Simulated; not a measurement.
The gradient vanishes at this geometry of H4Si (charge +1, point group Cs), reached from a distorted start meant as [SiH4]+.

```xyz
5

Si    -0.6954    -0.0694    -0.2308
H      0.8090     0.9946    -0.2659
H     -1.0130    -0.0520     1.2077
H      1.0915     0.4122     0.1820
H     -0.1920    -1.2853    -0.8931
```
Charge +1, spin multiplicity 2.

A frequency calculation with frozen-core CCSD(T)/def2-TZVP, unrestricted follows. What does it show?

Minimum. Modes (cm⁻¹): 261, 642, 687, 806, 876, 1117 (the lowest ones). The structure is a complex of SiH2+ with a hydrogen molecule (bonds Si1–H3, Si1–H5, H2–H4), not the intended one with four Si–H bonds. Another minimum, SiH3+ with the fourth H atom loosely bound, lies 15.6 kcal/mol higher at this level. At this point <S²> of the reference = 0.75.
